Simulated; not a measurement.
Input file for the program: R-CCSD(T)/aug-cc-pVTZ on CH2O2 (SMILES O=CO).

Input:
```yaml
crystal:
  periodic: [false, false, false]
  atoms:
    - {symbol: O, position_ang: [-0.13700700, -1.17556318, 2.71083942]}
    - {symbol: C, position_ang: [0.07182586, -0.16921500, 3.32596971]}
    - {symbol: O, position_ang: [0.26794390, 1.04274133, 2.78356638]}
    - {symbol: H, position_ang: [0.13181194, -0.09965087, 4.41960358]}
    - {symbol: H, position_ang: [0.20915333, 0.94882520, 1.81736999]}
basis:
  gaussian:
    orbitals: aug-cc-pVTZ
magnetization: {spin_polarized: false}
correlation: {method: ccsd_t, electrons: outside_noble_gas}
scf: {lower_state_search: off}
```

Program output:

```
WARN dft: RAYON_NUM_THREADS=1 ignored (pool sized by the plan → 1); use --threads N
Functional definition: HF
these checks for a lower state are left out or cut short: stability, starts, cluster_reference, orbital_swaps, neighbouring_geometries, increment
integrals: 0.65 GiB planned
1093 factors; integrals over basis functions are off by at most 1.2e-3 eV
mean field: 0.42 GiB planned
mean field evaluation 1: about -5135.7476 eV, gradient 4.1e1 eV
mean field evaluation 2: about -5135.7480 eV, gradient 4.1e1 eV
mean field evaluation 4: about -5138.6731 eV, gradient 3.5e0 eV
mean field evaluation 8: about -5138.7166 eV, gradient 4.4e-1 eV
mean field -5138.71833855 eV, -188.8444157934 hartree, gradient 1.4e-6 eV, S^2 0.000000; 0 other end points of the search recorded, 0 dependent functions left out
3 core orbitals not correlated
reference -5138.71833855 eV, -188.8444157934 hartree; 9, 9 occupied and 172, 172 virtual orbitals, 1093 factors
second order -17.47467059 eV of doubles, -0.00000000 eV of singles
coupled cluster: 2.01 GiB planned
cycle   1  -17.01623699 eV  change    4.6e-1 eV  update   1.0e-1
cycle   2  -17.47052542 eV  change   -4.5e-1 eV  update   3.2e-2
cycle   3  -17.58391648 eV  change   -1.1e-1 eV  update   1.6e-2
cycle   4  -17.56466015 eV  change    1.9e-2 eV  update   4.1e-3
cycle   5  -17.56272412 eV  change    1.9e-3 eV  update   1.8e-3
cycle   6  -17.56371596 eV  change   -9.9e-4 eV  update   5.4e-4
cycle   7  -17.56345668 eV  change    2.6e-4 eV  update   1.9e-4
cycle   8  -17.56333318 eV  change    1.2e-4 eV  update   6.4e-5
cycle   9  -17.56335365 eV  change   -2.0e-5 eV  update   2.6e-5
cycle  10  -17.56335903 eV  change   -5.4e-6 eV  update   1.1e-5
perturbative correction -0.75595383 eV, -0.0277807909 hartree
Total energy: -5157.03765142 eV, -189.5176381239 hartree
Checks for a lower state left out: stability, starts, cluster_reference, orbital_swaps, neighbouring_geometries, increment
```

The calculation finished and met its thresholds.

Cost: roughly 21 core-seconds.
